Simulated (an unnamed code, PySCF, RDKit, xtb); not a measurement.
# Solving PN2H3, step by step, part 2 of 2

Given the formula PN2H3 and nothing else, which arrangement of the atoms is the most stable in the gas at 298.15 K, and what are its properties?

xtb, the unnamed code and PySCF; isolated molecules. Earlier steps stand in the parts before.

## 12. Density, orbitals and dipole (PBE0/def2-TZVPD)

Contents of input.yaml:

```yaml
crystal:
  periodic: [false, false, false]
  atoms:
    - {symbol: "N", position_ang: [-3.001535, 0.962621, 2.198130]}
    - {symbol: N, position_ang: [-1.513609, -0.826592, 1.167445]}
    - {symbol: P, position_ang: [-1.572425, 0.329191, 2.364559]}
    - {symbol: H, position_ang: [-3.137915, 1.694907, 2.898202]}
    - {symbol: H, position_ang: [-0.696148, -1.406735, 1.030710]}
    - {symbol: H, position_ang: [-2.297381, -0.983648, 0.538785]}
basis:
  gaussian: {orbitals: def2-TZVPD}
hamiltonian: {xc: {name: PBE0}}
output: {forces: true, orbitals: {seedname: orbitals}}
```

The run is started by

```bash
dft run input.yaml --threads 1 --pin off --max-ram 2610MiB --events-out events.jsonl --progress --plain --runs-dir runs
```

Standard output, cut to the lines that bear on the results:

```text
Warning: RAYON_NUM_THREADS=1 ignored (pool sized by the plan → 1); use --threads N
Functional definition: PBE0
  name "PBE0"
[...]
803 factors; their error is unknown
[...]
mean field -12312.34461244 eV, -452.4703189003 hartree, gradient 5.3e-5 eV, S^2 0.000000; 0 other end points of the search recorded, 0 dependent functions left out
[...]
reference -12312.34464164 eV, -452.4703199732 hartree; 16, 16 occupied and 128, 128 virtual orbitals, 803 factors
Total energy: -12312.34464164 eV, -452.4703199732 hartree
Atom 0 at    -3.001535     0.962621     2.198130 Å, force     0.495807    -0.052966     0.235519 eV/Å
Atom 1 at    -1.513609    -0.826592     1.167445 Å, force    -0.055211     0.123829     0.099737 eV/Å
Atom 2 at    -1.572425     0.329191     2.364559 Å, force    -0.447183    -0.128120    -0.399937 eV/Å
Atom 3 at    -3.137915     1.694907     2.898202 Å, force    -0.002293    -0.157013    -0.168668 eV/Å
Atom 4 at    -0.696148    -1.406735     1.030710 Å, force    -0.233795     0.180206     0.054312 eV/Å
Atom 5 at    -2.297381    -0.983648     0.538785 Å, force     0.242676     0.034064     0.179038 eV/Å
Dipole moment:     0.328488    -0.278373    -0.103133 e Å
```

Wall time 7.8 s (1 thread of AMD EPYC (Zen 3), shared host).

## 13. Frequencies after a tight-binding relaxation (GFN2-xTB)

Contents of start.xyz:

```xyz
6
c305a
N     -3.001535     0.962621     2.198130
N     -1.513609    -0.826592     1.167445
P     -1.572425     0.329191     2.364559
H     -3.137915     1.694907     2.898202
H     -0.696148    -1.406735     1.030710
H     -2.297381    -0.983648     0.538785
```

The run is started by

```bash
xtb start.xyz --gfn 2 --ohess tight
```

Standard output, cut to the lines that bear on the results:

```text
* xtb version 6.7.1
[...]
          :  # basis functions                  21          :
[...]
          :  # electrons                        18          :
[...]
          :  Hamiltonian                  GFN2-xTB          :
[...]
          :  net charge                          0          :
          :  unpaired electrons                  0          :
[...]
   *** convergence criteria satisfied after 11 iterations ***
[...]
   *** GEOMETRY OPTIMIZATION CONVERGED AFTER 8 ITERATIONS ***
[...]
   *** convergence criteria satisfied after 3 iterations ***
[...]
         ::                     SUMMARY                     ::
         :::::::::::::::::::::::::::::::::::::::::::::::::::::
         :: total energy              -9.888170953537 Eh    ::
         :: gradient norm              0.000157364582 Eh/a0 ::
         :: HOMO-LUMO gap              2.961485505835 eV    ::
         ::.................................................::
         :: SCC energy                -9.994274992483 Eh    ::
         :: -> isotropic ES            0.021172346593 Eh    ::
         :: -> anisotropic ES          0.003642012786 Eh    ::
         :: -> anisotropic XC          0.006573431717 Eh    ::
         :: -> dispersion             -0.002502589963 Eh    ::
         :: repulsion energy           0.106104038946 Eh    ::
         :: add. restraining           0.000000000000 Eh    ::
         :: total charge              -0.000000000000 e     ::
         :::::::::::::::::::::::::::::::::::::::::::::::::::::
[...]
         9        2.0000           -0.3720901             -10.1251 (HOMO)
        10                         -0.2632575              -7.1636 (LUMO)
[...]
     #   Z          covCN         q      C6AA      α(0)
     1   7 N        1.722    -0.292    28.330     7.873
     2   7 N        2.582    -0.285    27.359     7.768
     3  15 P        1.784     0.087   175.303    25.007
     4   1 H        0.910     0.133     1.512     1.923
     5   1 H        0.865     0.169     1.280     1.772
     6   1 H        0.868     0.188     1.168     1.693
[...]
          | TOTAL ENERGY               -9.888170953537 Eh   |
          | TOTAL ENTHALPY             -9.843240897498 Eh   |
          | TOTAL FREE ENERGY          -9.874347869755 Eh   |
          | GRADIENT NORM               0.000157328552 Eh/α |
[...]
```

## 14. Electronic excitations (TD-CAM-B3LYP/def2-SVPD)

An in-house driver calls PySCF's response routines at TD-CAM-B3LYP/def2-SVPD; it has no typed input.

Standard output:

```text
coarse grid: 5608 points
cycle   1  E = -452.3284440651  dE =  2.637e-01  |g| = 5.046e-01  |ddm| = 2.984e+00
cycle   2  E = -452.2358182401  dE =  9.263e-02  |g| = 8.068e-01  |ddm| = 1.549e+00
cycle   3  E = -452.3909478859  dE = -1.551e-01  |g| = 8.525e-02  |ddm| = 9.516e-01
cycle   4  E = -452.3922755080  dE = -1.328e-03  |g| = 4.386e-02  |ddm| = 1.029e-01
cycle   5  E = -452.3927061770  dE = -4.307e-04  |g| = 4.941e-03  |ddm| = 4.334e-02
cycle   6  E = -452.3927173266  dE = -1.115e-05  |g| = 1.727e-03  |ddm| = 1.212e-02
cycle   7  E = -452.3927186580  dE = -1.331e-06  |g| = 5.722e-04  |ddm| = 3.956e-03
final grid: 50032 points
cycle   8  E = -452.4404383307  dE = -8.368e-06  |g| = 2.620e-03  |ddm| = 1.069e-02
cycle   9  E = -452.4404378188  dE =  5.119e-07  |g| = 3.195e-03  |ddm| = 4.983e-03
cycle  10  E = -452.4404399494  dE = -2.131e-06  |g| = 1.647e-04  |ddm| = 2.385e-03
cycle  11  E = -452.4404399590  dE = -9.586e-09  |g| = 8.902e-05  |ddm| = 3.508e-04
cycle  12  E = -452.4404399613  dE = -2.348e-09  |g| = 5.047e-05  |ddm| = 1.566e-04
cycle  13  E = -452.4404399619  dE = -5.908e-10  |g| = 7.667e-06  |ddm| = 6.617e-05
converged SCF energy = -452.4404399619

Static polarisability (au): isotropic 41.165, principal 30.077 39.834 53.583

Singlet excitations
state   eV       nm        f      main configurations
  1   4.3480    285.2   0.00542   H->L 0.98
  2   5.5122    224.9   0.06553   H-1->L 0.87
  3   6.8251    181.7   0.01485   H-1->L+1 0.87
  4   7.0720    175.3   0.07154   H->L+2 0.86
  5   7.2369    171.3   0.00716   H-1->L+2 0.86
  6   7.2800    170.3   0.16979   H->L+1 0.89
  7   7.8303    158.3   0.04541   H-3->L 0.93
  8   8.0568    153.9   0.02413   H-2->L 0.80

Triplet excitations (Tamm-Dancoff, eV): 3.2890 3.5470 6.0312
```

The roots found:

```csv
excited state,energy (eV),strength
1,4.348,0.0054
2,5.512,0.0655
3,6.825,0.0149
4,7.072,0.0715
5,7.237,0.0072
6,7.280,0.1698
7,7.830,0.0454
8,8.057,0.0241
```

## 15. NMR shieldings (GIAO PBE0/pcSseg-1)

An in-house driver calls PySCF's response routines at GIAO PBE0/pcSseg-1; it has no typed input.

Standard output:

```text
coarse grid: 5608 points
cycle   1  E = -452.2896332936  dE =  3.123e-01  |g| = 5.509e-01  |ddm| = 2.327e+00
cycle   2  E = -452.0210209162  dE =  2.686e-01  |g| = 1.145e+00  |ddm| = 1.402e+00
cycle   3  E = -452.3511427249  dE = -3.301e-01  |g| = 1.992e-01  |ddm| = 1.120e+00
cycle   4  E = -452.3599025949  dE = -8.760e-03  |g| = 5.930e-02  |ddm| = 1.752e-01
cycle   5  E = -452.3606437372  dE = -7.411e-04  |g| = 1.181e-02  |ddm| = 5.308e-02
cycle   6  E = -452.3606825366  dE = -3.880e-05  |g| = 2.852e-03  |ddm| = 1.601e-02
cycle   7  E = -452.3606842316  dE = -1.695e-06  |g| = 5.653e-04  |ddm| = 2.344e-03
final grid: 50032 points
cycle   8  E = -452.3729457377  dE = -6.945e-06  |g| = 7.348e-03  |ddm| = 1.202e-02
cycle   9  E = -452.3729264342  dE =  1.930e-05  |g| = 1.192e-02  |ddm| = 1.190e-02
cycle  10  E = -452.3729566039  dE = -3.017e-05  |g| = 1.573e-03  |ddm| = 8.315e-03
cycle  11  E = -452.3729571870  dE = -5.830e-07  |g| = 1.958e-04  |ddm| = 1.289e-03
cycle  12  E = -452.3729571957  dE = -8.759e-09  |g| = 5.692e-05  |ddm| = 2.214e-04
cycle  13  E = -452.3729571965  dE = -7.753e-10  |g| = 9.381e-06  |ddm| = 7.057e-05
converged SCF energy = -452.3729571965

GIAO shielding tensors (ppm)
atom      isotropic    diamagn.    paramagn.     s11        s22        s33       span
  0 N      -83.264     319.450    -402.714   -563.395     94.102    219.501    782.896
  1 N      142.360     323.031    -180.671     16.160    162.976    247.944    231.784
  2 P      -61.025     966.243   -1027.269   -590.872    174.346    233.450    824.321
  3 H       19.963      28.393      -8.430      6.734     25.856     27.300     20.566
  4 H       27.030      32.962      -5.931     23.517     24.528     33.047      9.530
  5 H       26.254      31.567      -5.313     21.333     23.050     34.379     13.046
```

Isotropic shieldings, averaged over atoms that the bond graph makes equivalent (absolute, not shifts):

```csv
atoms,shielding (ppm)
N1,-83.3
N2,142.4
P3,-61.0
H4,19.96
"H5, H6",26.64
```

## 16. The cation at the same geometry (PBE0/def2-TZVPD)

Contents of input.yaml:

```yaml
crystal:
  periodic: [false, false, false]
  atoms:
    - {symbol: "N", position_ang: [-3.001535, 0.962621, 2.198130]}
    - {symbol: "N", position_ang: [-1.513609, -0.826592, 1.167445]}
    - {symbol: P, position_ang: [-1.572425, 0.329191, 2.364559]}
    - {symbol: H, position_ang: [-3.137915, 1.694907, 2.898202]}
    - {symbol: H, position_ang: [-0.696148, -1.406735, 1.030710]}
    - {symbol: H, position_ang: [-2.297381, -0.983648, 0.538785]}
basis:
  gaussian: {orbitals: def2-TZVPD}
total_charge: 1
magnetization: {spin_polarized: true, initial_magnetization: 1}
hamiltonian: {xc: {name: PBE0}}
```

The run is started by

```bash
dft run input.yaml --threads 1 --pin off --max-ram 2610MiB --events-out events.jsonl --progress --plain --runs-dir runs
```

Standard output:

```text
Warning: RAYON_NUM_THREADS=1 ignored (pool sized by the plan → 1); use --threads N
[... 2 set-up lines as earlier in the session ...]
  parameter a = 0.25
  parameter kappa = 0.804
  parameter beta = 0.06672455060314922
  exchange = (1 - a)*pbe_x(kappa = kappa, mu = beta*pi^2/3) + a*exact_x
  correlation = pbe_c(beta = beta)
803 factors; their error is unknown
mean field evaluation 1: about -12280.0201 eV, gradient 7.6e1 eV
mean field evaluation 2: about -12202.7973 eV, gradient 1.3e2 eV
mean field evaluation 4: about -12299.5559 eV, gradient 2.8e1 eV
mean field evaluation 8: about -12302.9132 eV, gradient 3.4e-1 eV
mean field evaluation 16: about -12302.9498 eV, gradient 1.8e-3 eV
mean field evaluation 32: about -12302.9217 eV, gradient 1.9e0 eV
mean field -12302.94981056 eV, -452.1250662993 hartree, gradient 1.3e-5 eV, S^2 0.768078; 2 other end points of the search recorded, 0 dependent functions left out
reference -12302.94983505 eV, -452.1250671991 hartree; 16, 15 occupied and 128, 129 virtual orbitals, 803 factors
Total energy: -12302.94983505 eV, -452.1250671991 hartree
```

Wall time 33 s (1 thread of AMD EPYC (Zen 3), shared host).

Difference from the parent: 9.39 eV.

## 17. The anion at the same geometry (PBE0/def2-TZVPD)

Contents of input.yaml:

```yaml
crystal:
  periodic: [false, false, false]
  atoms:
    - {symbol: N, position_ang: [-3.001535, 0.962621, 2.198130]}
    - {symbol: N, position_ang: [-1.513609, -0.826592, 1.167445]}
    - {symbol: P, position_ang: [-1.572425, 0.329191, 2.364559]}
    - {symbol: H, position_ang: [-3.137915, 1.694907, 2.898202]}
    - {symbol: H, position_ang: [-0.696148, -1.406735, 1.030710]}
    - {symbol: H, position_ang: [-2.297381, -0.983648, 0.538785]}
basis:
  gaussian:
    orbitals: def2-TZVPD
total_charge: -1
magnetization:
  spin_polarized: true
  initial_magnetization: 1
hamiltonian:
  xc: pbe0
scf:
  lower_state_search: off
```

The run is started by

```bash
dft run input.yaml --threads 1 --pin off --max-ram 2610MiB --events-out events.jsonl --progress --plain --runs-dir runs
```

Standard output, cut to the lines that bear on the results:

```text
Warning: RAYON_NUM_THREADS=1 ignored (pool sized by the plan → 1); use --threads N
[... 2 set-up lines as earlier in the session ...]
[...]
803 factors; their error is unknown
[...]
mean field -12311.61797038 eV, -452.4436152971 hartree, gradient 4.0e-6 eV, S^2 0.757321; 0 other end points of the search recorded, 0 dependent functions left out
reference -12311.61800004 eV, -452.4436163870 hartree; 17, 16 occupied and 127, 128 virtual orbitals, 803 factors
Total energy: -12311.61800004 eV, -452.4436163870 hartree
Checks for a lower state left out: stability, starts, cluster_reference, orbital_swaps, neighbouring_geometries, increment
```

It took 9.6 s on 1 thread of AMD EPYC (Zen 3), shared host.

Parent less the species with the added electron: -0.73 eV. The extra electron isn't bound at this geometry, so the number measures the basis, not the molecule.

## 18. The triplet at the same geometry (PBE0/def2-TZVPD)

input.yaml, as its differences from that of step 17:

```diff
@@ -12,9 +12,6 @@
     orbitals: def2-TZVPD
-total_charge: -1
 magnetization:
   spin_polarized: true
-  initial_magnetization: 1
+  initial_magnetization: 2
 hamiltonian:
   xc: pbe0
-scf:
-  lower_state_search: off
```

The run is started by

```bash
dft run input.yaml --threads 1 --pin off --max-ram 2610MiB --events-out events.jsonl --progress --plain --runs-dir runs
```

Standard output, cut to the lines that bear on the results:

```text
Warning: RAYON_NUM_THREADS=1 ignored (pool sized by the plan → 1); use --threads N
[... 7 set-up lines as earlier in the session ...]
803 factors; their error is unknown
mean field evaluation 1: about -12298.1762 eV, gradient 5.3e1 eV
mean field evaluation 2: about -12264.8724 eV, gradient 9.4e1 eV
mean field evaluation 4: about -12308.6066 eV, gradient 1.1e1 eV
mean field evaluation 8: about -12309.1524 eV, gradient 1.3e-1 eV
mean field evaluation 16: about -12309.1880 eV, gradient 2.5e-3 eV
mean field evaluation 32: about -12309.1610 eV, gradient 1.8e0 eV
mean field -12309.18797860 eV, -452.3543147462 hartree, gradient 1.5e-5 eV, S^2 2.016146; 2 other end points of the search recorded, 0 dependent functions left out
reference -12309.18800701 eV, -452.3543157904 hartree; 17, 15 occupied and 127, 129 virtual orbitals, 803 factors
Total energy: -12309.18800701 eV, -452.3543157904 hartree
```

Wall time 36 s (1 thread of AMD EPYC (Zen 3), shared host).

It lies 3.16 eV above the singlet.

## 19. Stability of the closed-shell solution (PBE0/def2-SVP)

Contents of mol.xyz:

```xyz
6
H3N2P
N     -3.001535     0.962621     2.198130
N     -1.513609    -0.826592     1.167445
P     -1.572425     0.329191     2.364559
H     -3.137915     1.694907     2.898202
H     -0.696148    -1.406735     1.030710
H     -2.297381    -0.983648     0.538785
```

Contents of job.py:

```python
from pyscf import gto, dft

mol = gto.Mole()
mol.atom = 'mol.xyz'
mol.basis = 'def2-svp'
mol.spin = 0
mol.max_memory = 1860
mol.verbose = 3
mol.build()

mf = dft.RKS(mol, xc='pbe0')
mf = mf.density_fit(auxbasis='def2-universal-jkfit')
mf.max_cycle = 100
mf.grids.level = 3
mf.kernel()
if not mf.converged:
    mf = mf.newton().run(mf.mo_coeff, mf.mo_occ)

energy = mf.e_tot
print('E(%s) = %.9f' % ('PBE0', energy))
mo_i, mo_e, stable_i, stable_e = mf.stability(internal=True, external=True, return_status=True)
print('stable: internal', stable_i, 'external', stable_e)
```

The run is started by

```bash
OMP_NUM_THREADS=1 python job.py
```

Standard output:

```text
converged SCF energy = -452.205459828177
E(PBE0) = -452.205459828
<class 'pyscf.df.df_jk.DFRKS'> wavefunction is stable in the internal stability analysis
<class 'pyscf.df.df_jk.DFRKS'> wavefunction is stable in the real -> complex stability analysis
<class 'pyscf.df.df_jk.DFRKS'> wavefunction is stable in the RHF/RKS -> UHF/UKS stability analysis
stable: internal True external True
```

## 20. Summary of results

The summary covers parts 1 to 2.

| quantity | value |
| --- | --- |
| lowest structure found | N=PN, singlet, Cs |
| next finalist | N=[PH]=N, singlet, 23.2 kcal/mol higher in G |
| share at equilibrium, among the finalists | 100.0 % |
| funnel | 19 starts, 17 minima at GFN2-xTB, 8 screening runs, 3 relaxed, 3 ranked |
| harmonic wavenumbers, lowest and highest (PBE0-D3(BJ)/def2-SVP) | 285 and 3738 cm⁻¹ |
| rotational constants, same geometry | 1.002, 0.2973, 0.2293 cm⁻¹ |
| dipole moment (PBE0/def2-TZVPD) | 2.13 D |
| HOMO energy (PBE0/def2-TZVPD) | -7.17 eV |
| LUMO energy (PBE0/def2-TZVPD) | -1.31 eV |
| HOMO–LUMO gap (PBE0/def2-TZVPD) | 5.86 eV |
| lowest excitation (TD-CAM-B3LYP/def2-SVPD) | 4.35 eV (f = 0.005) |
| strongest of the states computed, same level | 7.28 eV (f = 0.170) |
| lowest triplet excitation, same level, Tamm-Dancoff | 3.29 eV |
| vertical ionisation energy | 9.39 eV |
| vertical electron affinity | -0.73 eV (unbound: the value depends on the basis) |
| vertical triplet less singlet | +3.16 eV |

**Reading.** The lowest structure found is `N=PN`. The margin of 23.2 kcal/mol over the next finalist is beyond the usual error of the last level; it says nothing of structures that weren't ranked. GFN2-xTB, HF/STO-3G, r2SCAN-D4/def2-SVP, PBE0-D3(BJ)/def2-SVP, HF/def2-TZVPP and MP2/def2-TZVPP already put its bonding pattern lowest among the structures in one piece. The search is not exhaustive (a finite list of starts, one conformer a finalist), so a lower isomer can't be ruled out. Patterns outside the rules of the enumeration were met only by chance. The lowest isomer need not be the one that is made and kept in a bottle, which depends on barriers.
